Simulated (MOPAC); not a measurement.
**MNDO run of C5H12S (butyl methyl sulfide)**

What is the vertical ionisation energy of C5H12S (butyl methyl sulfide) at MNDO? 

The results are computed with MOPAC 23.2.5.

14 further runs of the same task are left out: 2 that didn't finish, 12 set aside as unsound or not needed.

## (1) Starting point

C5H12S: 18 atoms, total charge 0, spin state singlet. As SMILES, `CCCCSC`. The shape was relaxed beforehand at MNDO. This is one conformer, not always the lowest.

Some bond lengths: C1–C2 1.532 Å, C2–C3 1.540 Å, C3–C4 1.538 Å, C4–S5 1.735 Å, S5–C6 1.723 Å, C1–H7 1.109 Å, C1–H8 1.109 Å, C1–H9 1.110 Å, C2–H10 1.114 Å, C2–H11 1.115 Å, C3–H12 1.116 Å, C3–H13 1.114 Å, C4–H14 1.112 Å, C4–H15 1.112 Å, C6–H16 1.107 Å, C6–H17 1.107 Å. Some angles: C1–C2–C3 114.5°, C2–C3–C4 115.7°, C3–C4–S5 116.7°, C4–S5–C6 109.6°, C1–C2–H10 108.4°, C1–C2–H11 108.4°, C3–C2–H10 109.7°, C3–C2–H11 109.3°, C2–C1–H7 111.9°, C2–C1–H8 111.9°.

## (2) Vibrational wavenumbers at MNDO

job.mop

```
force thermo(200,600,200) singlet mndo aux(precision=6) threads=1
frequencies of C5H12S
CCCCSC
C      1.225336 +1    -0.626152 +1     2.418219 +1
C      1.223769 +1    -0.260528 +1     0.930982 +1
C     -0.000988 +1    -0.770074 +1     0.149068 +1
C     -0.005866 +1    -0.463114 +1    -1.357786 +1
S     -0.125341 +1     1.206419 +1    -1.812834 +1
C     -1.782164 +1     1.677322 +1    -1.852612 +1
H      0.347188 +1    -0.204455 +1     2.947974 +1
H      1.220819 +1    -1.724045 +1     2.574178 +1
H      2.135452 +1    -0.223936 +1     2.909122 +1
H      1.290989 +1     0.847746 +1     0.841844 +1
H      2.152695 +1    -0.666495 +1     0.467616 +1
H     -0.067331 +1    -1.878408 +1     0.258464 +1
H     -0.930847 +1    -0.362907 +1     0.607639 +1
H      0.938195 +1    -0.820953 +1    -1.824588 +1
H     -0.827489 +1    -1.044485 +1    -1.831592 +1
H     -1.810367 +1     2.727192 +1    -2.202169 +1
H     -2.260204 +1     1.629033 +1    -0.855558 +1
H     -2.378590 +1     1.059828 +1    -2.551541 +1
```

On the command line:

```
$ mopac job.mop
```

job.out:

```text
MOPAC v23.2.5
MNDO CALCULATION RESULTS

 *  MNDO       - The MNDO Hamiltonian to be used
 *  SINGLET    - SPIN STATE DEFINED AS A SINGLET
 *  FORCE      - FORCE CALCULATION SPECIFIED
 *  THREADS=1  - MULTI-THREADING NOT USED
 *  AUX        - OUTPUT AUXILIARY INFORMATION
 *  THERMO     - THERMODYNAMIC QUANTITIES TO BE CALCULATED
force thermo(200,600,200) singlet mndo aux(precision=6) threads=1
 frequencies of C5H12S
 CCCCSC
   ATOM   CHEMICAL          X               Y               Z
  NUMBER   SYMBOL      (ANGSTROMS)     (ANGSTROMS)     (ANGSTROMS)

     1       C          1.22533600  *  -0.62615200  *   2.41821900  *
     2       C          1.22376900  *  -0.26052800  *   0.93098200  *
     3       C         -0.00098800  *  -0.77007400  *   0.14906800  *
[... 14 lines of this table left out ...]
    18       H         -2.37859000  *   1.05982800  *  -2.55154100  *

          CARTESIAN COORDINATES

    NO.       ATOM           X           Y           Z

     1         C          1.2253     -0.6262      2.4182
     2         C          1.2238     -0.2605      0.9310
     3         C         -0.0010     -0.7701      0.1491
[... 14 lines of this table left out ...]
    18         H         -2.3786      1.0598     -2.5515

           Empirical Formula: C5 H12 S  =    18 atoms

      MOLECULAR POINT GROUP   :   C1

 SINGLET STATE CALCULATION

      RHF CALCULATION, NO. OF DOUBLY OCCUPIED LEVELS = 19

          HEAT OF FORMATION =     -31.878777 KCALS/MOLE

          CARTESIAN COORDINATE DERIVATIVES

   NUMBER  ATOM         X            Y            Z

     1       C     -0.013396    -0.000170    -0.006509
     2       C      0.000677     0.012748     0.006131
     3       C     -0.000312     0.002257    -0.005953
[... 14 lines of this table left out ...]
    18       H     -0.002806    -0.002911     0.005876

 DIPOLE           X         Y         Z       TOTAL
 POINT-CHG.    -0.036    -0.302     0.037     0.306
 HYBRID        -0.569     1.688    -0.159     1.789
 SUM           -0.605     1.387    -0.122     1.518

          GRADIENT NORM =   0.04051

          MOLECULAR WEIGHT =  104.21

          ROTATIONAL CONSTANTS IN CM(-1)

          A =    0.20983116   B =    0.03901382   C =    0.03820982

           PRINCIPAL MOMENTS OF INERTIA IN UNITS OF 10**(-40)*GRAM-CM**2

          A =      133.4061   B =      717.5086   C =      732.6062

          ORIENTATION OF MOLECULE IN FORCE CALCULATION

    NO.       ATOM         X         Y         Z

     1          C      -3.0707   -0.9329   -0.7635
     2          C      -1.5391   -0.9329   -0.7635
     3          C      -0.9002    0.4681   -0.7635
[... 14 lines of this table left out ...]
    18          H       2.1616    1.9920    1.3808

    FIRST DERIVATIVES WILL BE USED IN THE CALCULATION OF SECOND DERIVATIVES

          ESTIMATED TIME TO COMPLETE CALCULATION =        0.42 SECONDS

    FOR POINT-GROUP C1   THERE ARE   1 UNIQUE SYMMETRY FUNCTIONS.

 STEP:   1 TIME =     0.00 SECS, INTEGRAL =      0.00 TIME LEFT: 172800.00
 STEP:   2 TIME =     0.00 SECS, INTEGRAL =      0.01 TIME LEFT: 172799.99
 STEP:   3 TIME =     0.00 SECS, INTEGRAL =      0.01 TIME LEFT: 172799.99
 STEP:   4 TIME =     0.00 SECS, INTEGRAL =      0.02 TIME LEFT: 172799.98
 STEP:   5 TIME =     0.00 SECS, INTEGRAL =      0.02 TIME LEFT: 172799.98
 STEP:   6 TIME =     0.00 SECS, INTEGRAL =      0.02 TIME LEFT: 172799.98
 STEP:   7 TIME =     0.00 SECS, INTEGRAL =      0.02 TIME LEFT: 172799.98
 STEP:   8 TIME =     0.00 SECS, INTEGRAL =      0.03 TIME LEFT: 172799.97
 STEP:   9 TIME =     0.00 SECS, INTEGRAL =      0.03 TIME LEFT: 172799.97
 STEP:  10 TIME =     0.00 SECS, INTEGRAL =      0.04 TIME LEFT: 172799.96
 STEP:  11 TIME =     0.00 SECS, INTEGRAL =      0.04 TIME LEFT: 172799.96
 STEP:  12 TIME =     0.00 SECS, INTEGRAL =      0.04 TIME LEFT: 172799.96
 STEP:  13 TIME =     0.00 SECS, INTEGRAL =      0.04 TIME LEFT: 172799.96
 STEP:  14 TIME =     0.00 SECS, INTEGRAL =      0.05 TIME LEFT: 172799.95
 STEP:  15 TIME =     0.00 SECS, INTEGRAL =      0.05 TIME LEFT: 172799.95
 STEP:  16 TIME =     0.00 SECS, INTEGRAL =      0.05 TIME LEFT: 172799.95
 STEP:  17 TIME =     0.00 SECS, INTEGRAL =      0.05 TIME LEFT: 172799.95
 STEP:  18 TIME =     0.00 SECS, INTEGRAL =      0.06 TIME LEFT: 172799.94
 STEP:  19 TIME =     0.00 SECS, INTEGRAL =      0.06 TIME LEFT: 172799.94
 STEP:  20 TIME =     0.00 SECS, INTEGRAL =      0.06 TIME LEFT: 172799.94
 STEP:  21 TIME =     0.00 SECS, INTEGRAL =      0.07 TIME LEFT: 172799.93
 STEP:  22 TIME =     0.00 SECS, INTEGRAL =      0.07 TIME LEFT: 172799.93
 STEP:  23 TIME =     0.00 SECS, INTEGRAL =      0.07 TIME LEFT: 172799.93
 STEP:  24 TIME =     0.00 SECS, INTEGRAL =      0.07 TIME LEFT: 172799.93
 STEP:  25 TIME =     0.00 SECS, INTEGRAL =      0.08 TIME LEFT: 172799.92
 STEP:  26 TIME =     0.00 SECS, INTEGRAL =      0.08 TIME LEFT: 172799.92
 STEP:  27 TIME =     0.00 SECS, INTEGRAL =      0.09 TIME LEFT: 172799.91
 STEP:  28 TIME =     0.00 SECS, INTEGRAL =      0.09 TIME LEFT: 172799.91
 STEP:  29 TIME =     0.00 SECS, INTEGRAL =      0.09 TIME LEFT: 172799.91
 STEP:  30 TIME =     0.00 SECS, INTEGRAL =      0.09 TIME LEFT: 172799.91
 STEP:  31 TIME =     0.00 SECS, INTEGRAL =      0.09 TIME LEFT: 172799.91
 STEP:  32 TIME =     0.00 SECS, INTEGRAL =      0.10 TIME LEFT: 172799.90
 STEP:  33 TIME =     0.00 SECS, INTEGRAL =      0.10 TIME LEFT: 172799.90
 STEP:  34 TIME =     0.00 SECS, INTEGRAL =      0.11 TIME LEFT: 172799.89
 STEP:  35 TIME =     0.00 SECS, INTEGRAL =      0.11 TIME LEFT: 172799.89
 STEP:  36 TIME =     0.00 SECS, INTEGRAL =      0.11 TIME LEFT: 172799.89
[... 50 lines left out ...]
          HEAT OF FORMATION =     -31.878777 KCALS/MOLE
[... 65 lines left out ...]
           MASS-WEIGHTED COORDINATE ANALYSIS (NORMAL COORDINATES)
[... 65 lines left out ...]
 TRANSITION DIPOLE   0.1643         C  6 -- H 16         +17.7% (999.0%)      2.5%
[... 7 lines left out ...]
 TRANSITION DIPOLE   0.0394         C  2 -- C  3         +12.9% (907.7%)      0.0%
[... 7 lines left out ...]
 TRANSITION DIPOLE   0.1055         C  2 -- C  3         +11.0% (520.9%)      0.0%
[... 7 lines left out ...]
 TRANSITION DIPOLE   0.1113         C  6 -- H 17         +23.5% (450.8%)      5.3%
[... 7 lines left out ...]
 TRANSITION DIPOLE   0.0152         C  1 -- H  7         +21.9% (327.2%)      0.9%
[... 7 lines left out ...]
 TRANSITION DIPOLE   0.1071         C  3 -- C  4         +10.9% (225.8%)      0.0%
[... 7 lines left out ...]
 TRANSITION DIPOLE   0.0737         C  3 -- C  4         +11.8% (180.9%)      0.4%
[... 7 lines left out ...]
 TRANSITION DIPOLE   0.1240         C  4 -- S  5         +10.1% (133.7%)      8.4%
[... 7 lines left out ...]
 TRANSITION DIPOLE   0.1747         C  2 -- C  3         +11.9% (120.9%)      0.8%
[... 7 lines left out ...]
 TRANSITION DIPOLE   0.1398         C  3 -- H 12         +15.4% ( 71.7%)     16.6%
[... 7 lines left out ...]
 TRANSITION DIPOLE   0.1224         C  3 -- C  4         +12.7% ( 66.3%)     12.7%
[... 7 lines left out ...]
 TRANSITION DIPOLE   0.0856         C  4 -- H 15         +19.2% ( 81.8%)     32.4%
[... 7 lines left out ...]
 TRANSITION DIPOLE   0.2416         C  6 -- H 16         +13.4% ( 61.0%)     28.6%
[... 7 lines left out ...]
 TRANSITION DIPOLE   0.2493         C  4 -- S  5         +10.8% ( 51.0%)     63.2%
[... 7 lines left out ...]
 TRANSITION DIPOLE   0.1022         C  6 -- H 16         +10.7% ( 50.5%)      8.3%
[... 7 lines left out ...]
 TRANSITION DIPOLE   0.2502         C  6 -- H 18         +33.0% ( 76.8%)      6.9%
[... 7 lines left out ...]
 TRANSITION DIPOLE   0.0530         C  6 -- H 18         +12.4% ( 49.0%)     10.1%
[... 7 lines left out ...]
 TRANSITION DIPOLE   0.0710         C  3 -- H 13         +11.0% ( 43.1%)     11.8%
[... 7 lines left out ...]
 TRANSITION DIPOLE   0.0916         C  2 -- C  3         +13.3% ( 50.1%)     29.2%
[... 7 lines left out ...]
 TRANSITION DIPOLE   0.0585         C  4 -- H 14         +12.6% ( 49.4%)     14.5%
[... 7 lines left out ...]
 TRANSITION DIPOLE   0.0343         C  2 -- H 10         +11.8% ( 52.5%)     79.3%
[... 7 lines left out ...]
 TRANSITION DIPOLE   0.0766         C  2 -- H 10         +13.5% ( 45.2%)      8.7%
[... 7 lines left out ...]
 TRANSITION DIPOLE   0.0329         C  3 -- H 13         +20.9% ( 50.7%)     10.9%
[... 7 lines left out ...]
 TRANSITION DIPOLE   0.0242         C  3 -- H 12         +19.5% ( 54.6%)     21.6%
[... 7 lines left out ...]
 TRANSITION DIPOLE   0.4300         C  4 -- H 14         +29.4% ( 68.3%)      0.1%
[... 7 lines left out ...]
 TRANSITION DIPOLE   0.4670         C  2 -- H 10         +17.9% ( 48.8%)      0.0%
[... 7 lines left out ...]
 TRANSITION DIPOLE   0.0576         C  6 -- H 18         +22.3% ( 41.4%)      9.2%
[... 7 lines left out ...]
 TRANSITION DIPOLE   0.1305         C  6 -- H 18         +38.8% ( 54.8%)      1.3%
[... 7 lines left out ...]
 TRANSITION DIPOLE   0.1557         C  4 -- H 14         +35.9% ( 56.9%)      3.1%
[... 7 lines left out ...]
 TRANSITION DIPOLE   0.1846         C  1 -- H  7         +35.4% ( 52.7%)      1.9%
[... 7 lines left out ...]
 TRANSITION DIPOLE   0.1327         C  1 -- H  7         +22.0% ( 41.1%)      9.5%
[... 7 lines left out ...]
 TRANSITION DIPOLE   0.4501         C  6 -- H 17         +29.9% ( 54.7%)      2.3%
[... 7 lines left out ...]
 TRANSITION DIPOLE   0.1431         C  2 -- H 10         +25.0% ( 46.6%)      3.3%
[... 7 lines left out ...]
 TRANSITION DIPOLE   0.0987         C  3 -- H 12         +21.8% ( 50.5%)      3.4%
[... 7 lines left out ...]
 TRANSITION DIPOLE   0.0522         C  3 -- H 13         +15.4% ( 51.6%)      0.3%
[... 7 lines left out ...]
 TRANSITION DIPOLE   0.3447         C  1 -- H  9         +26.0% ( 58.3%)      2.9%
[... 5 lines left out ...]
 VIBRATION         37   37A           ATOM PAIR      ENERGY CONTRIBUTION    RADIAL
 FREQUENCY          3208.88         C  3 -- H 12         +35.5% ( 61.7%)     97.9%
 TRANSITION DIPOLE   0.1165         C  3 -- H 13         +27.3% ( 54.1%)     96.3%
 TRAVEL (Ang.)       0.2791         C  2 -- H 11         +17.7% ( 43.5%)     97.6%
 REDUCED MASS        0.2698         C  2 -- H 10         +15.6% ( 40.9%)     96.9%
 EFFECTIVE MASS      1.4777
 FORCE CONSTANT      1.6369

 VIBRATION         38   38A           ATOM PAIR      ENERGY CONTRIBUTION    RADIAL
 FREQUENCY          3226.26         C  2 -- H 11         +23.2% ( 49.7%)     97.8%
 TRANSITION DIPOLE   0.2428         C  4 -- H 14         +18.5% ( 44.4%)     97.0%
 TRAVEL (Ang.)       0.3409         C  4 -- H 15         +18.4% ( 44.2%)     97.2%
 REDUCED MASS        0.1798         C  2 -- H 10         +18.1% ( 43.9%)     96.5%
 EFFECTIVE MASS      1.4954
 FORCE CONSTANT      1.1028

 VIBRATION         39   39A           ATOM PAIR      ENERGY CONTRIBUTION    RADIAL
 FREQUENCY          3229.37         C  4 -- H 15         +36.5% ( 62.2%)     98.0%
 TRANSITION DIPOLE   0.2038         C  4 -- H 14         +23.1% ( 49.5%)     95.7%
 TRAVEL (Ang.)       0.2957         C  3 -- H 12         +14.4% ( 39.1%)     99.0%
 REDUCED MASS        0.2389         C  2 -- H 11         +10.5% ( 33.3%)     97.7%
 EFFECTIVE MASS      1.4932
 FORCE CONSTANT      1.4676

 VIBRATION         40   40A           ATOM PAIR      ENERGY CONTRIBUTION    RADIAL
 FREQUENCY          3261.51         C  1 -- H  9         +59.6% ( 79.3%)     99.2%
 TRANSITION DIPOLE   0.3002         C  1 -- H  8         +19.2% ( 45.0%)     87.7%
 TRAVEL (Ang.)       0.2197         C  1 -- H  7         +12.9% ( 36.9%)     80.7%
 REDUCED MASS        0.4282         C  2 -- H 10          +3.8% ( 20.1%)     97.8%
 EFFECTIVE MASS      1.4657
 FORCE CONSTANT      2.6837

 VIBRATION         41   41A           ATOM PAIR      ENERGY CONTRIBUTION    RADIAL
 FREQUENCY          3268.08         C  1 -- H  7         +49.0% ( 71.9%)     97.8%
 TRANSITION DIPOLE   0.3975         C  1 -- H  8         +42.4% ( 66.9%)     96.7%
 TRAVEL (Ang.)       0.2158         C  2 -- H 11          +2.9% ( 17.5%)     98.1%
 REDUCED MASS        0.4432         C  2 -- H 10          +1.7% ( 13.4%)     95.2%
 EFFECTIVE MASS      1.4937
 FORCE CONSTANT      2.7888

 VIBRATION         42   42A           ATOM PAIR      ENERGY CONTRIBUTION    RADIAL
 FREQUENCY          3268.77         C  6 -- H 18         +50.5% ( 73.1%)     97.5%
 TRANSITION DIPOLE   0.3354         C  6 -- H 17         +46.3% ( 70.0%)     97.0%
 TRAVEL (Ang.)       0.2043         S  5 -- C  6          +0.9% (  9.8%)      0.0%
 REDUCED MASS        0.4944         C  6 -- H 16          +0.9% (  9.6%)      0.5%
 EFFECTIVE MASS      1.4921
 FORCE CONSTANT      3.1123

 VIBRATION         43   43A           ATOM PAIR      ENERGY CONTRIBUTION    RADIAL
 FREQUENCY          3276.06         C  3 -- H 13         +39.8% ( 62.6%)     98.2%
 TRANSITION DIPOLE   0.0558         C  3 -- H 12         +26.6% ( 51.2%)     95.6%
 TRAVEL (Ang.)       0.2802         C  2 -- H 10         +15.4% ( 38.9%)     98.3%
 REDUCED MASS        0.2621         C  2 -- H 11         +10.1% ( 31.5%)     95.6%
 EFFECTIVE MASS      1.2594
 FORCE CONSTANT      1.6572

 VIBRATION         44   44A           ATOM PAIR      ENERGY CONTRIBUTION    RADIAL
 FREQUENCY          3278.34         C  6 -- H 16         +58.4% ( 78.6%)     99.0%
 TRANSITION DIPOLE   0.1667         C  6 -- H 17         +21.5% ( 47.7%)     87.6%
 TRAVEL (Ang.)       0.2139         C  6 -- H 18         +18.4% ( 44.0%)     85.1%
 REDUCED MASS        0.4494         S  5 -- C  6          +0.9% ( 10.0%)      1.0%
 EFFECTIVE MASS      1.4941
 FORCE CONSTANT      2.8456

 VIBRATION         45   45A           ATOM PAIR      ENERGY CONTRIBUTION    RADIAL
 FREQUENCY          3287.30         C  4 -- H 14         +39.2% ( 61.8%)     97.6%
 TRANSITION DIPOLE   0.2658         C  4 -- H 15         +32.7% ( 56.5%)     96.5%
 TRAVEL (Ang.)       0.2699         C  2 -- H 10         +12.5% ( 35.0%)     97.7%
 REDUCED MASS        0.2816         C  2 -- H 11          +9.0% ( 29.7%)     95.5%
 EFFECTIVE MASS      1.2606
 FORCE CONSTANT      1.7928

 VIBRATION         46   46A           ATOM PAIR      ENERGY CONTRIBUTION    RADIAL
 FREQUENCY          3289.72         C  2 -- H 10         +22.9% ( 47.3%)     97.0%
 TRANSITION DIPOLE   0.2575         C  2 -- H 11         +20.6% ( 44.9%)     96.3%
 TRAVEL (Ang.)       0.3481         C  3 -- H 13         +17.6% ( 41.4%)     98.2%
 REDUCED MASS        0.1691         C  4 -- H 14         +17.2% ( 41.0%)     98.6%
 EFFECTIVE MASS      1.2830
 FORCE CONSTANT      1.0785

 VIBRATION         47   47A           ATOM PAIR      ENERGY CONTRIBUTION    RADIAL
 FREQUENCY          3342.69         C  1 -- H  7         +33.8% ( 56.3%)     96.3%
 TRANSITION DIPOLE   0.2292         C  1 -- H  8         +33.4% ( 55.9%)     96.2%
 TRAVEL (Ang.)       0.2492         C  1 -- H  9         +32.2% ( 54.9%)     96.0%
 REDUCED MASS        0.3249         C  1 -- C  2          +0.3% (  4.9%)     99.5%
 EFFECTIVE MASS      1.1414
 FORCE CONSTANT      2.1386

 VIBRATION         48   48A           ATOM PAIR      ENERGY CONTRIBUTION    RADIAL
 FREQUENCY          3344.79         C  6 -- H 16         +40.4% ( 61.5%)     97.4%
 TRANSITION DIPOLE   0.1812         C  6 -- H 17         +30.4% ( 53.4%)     96.1%
 TRAVEL (Ang.)       0.2459         C  6 -- H 18         +28.9% ( 52.1%)     95.7%
 REDUCED MASS        0.3334         S  5 -- C  6          +0.2% (  4.5%)     95.6%
 EFFECTIVE MASS      1.1271
 FORCE CONSTANT      2.1976

      SYMMETRY NUMBER FOR POINT-GROUP C1  =  1

          SYSTEM IS A GROUND STATE

 CCCCSC
 frequencies of C5H12S

          MOLECULE IS NOT LINEAR

          THERE ARE 48 GENUINE VIBRATIONS IN THIS SYSTEM
          THIS THERMODYNAMICS CALCULATION IS LIMITED TO
          MOLECULES WHICH HAVE NO INTERNAL ROTATIONS

                    CALCULATED THERMODYNAMIC PROPERTIES
                                          *
   TEMP. (K)   PARTITION FUNCTION   H.O.F.    ENTHALPY  HEAT CAPACITY ENTROPY
                                   KCAL/MOL   CAL/MOLE    CAL/K/MOL  CAL/K/MOL

 298.00  VIB.     0.9596D+03                  3681.6857    22.3087    25.9999
         ROT.     0.2987D+06                   888.2803     2.9808    28.0341
         INT.     0.2867D+09                  4569.9660    25.2895    54.0339
[... 19 lines of this table left out ...]
         TOT.                      -19.087   18842.1324    53.3849   122.5589

   *: NOTE: HEATS OF FORMATION ARE RELATIVE TO THE
            ELEMENTS IN THEIR STANDARD STATE AT 298K
              (=  Standard Enthalpy of Formation).

            Hvib:  Zero-point energy is not included.
                   frequencies of less than zero cm-1 are not included.
            Hrot = (3/2)RT
            Htra = (3/2)RT + pV = (5/2)RT

            Heat capacity is Cp, not Cv

           FORCE CONSTANT IN CARTESIAN COORDINATES (Millidynes/A)

    ATOM   CHEMICAL       X               Y               Z
   NUMBER   SYMBOL  FORCE CONSTANT  FORCE CONSTANT  FORCE CONSTANT

      1       C        9.018250        9.091113        9.050510
      2       C        9.172466        8.953228        9.089376
      3       C        8.917771        8.970793        9.094067
[... 14 lines of this table left out ...]
     18       H        1.922487        4.170967        1.401497

 *                    *
 * JOB ENDED NORMALLY *
 *                    *

 TOTAL JOB TIME:             0.18 SECONDS

 == MOPAC DONE ==
```

It took 0.2 s on 1 thread of Intel Xeon 6975P-C (Granite Rapids), shared host.

(Continued in part 2 of 2.)
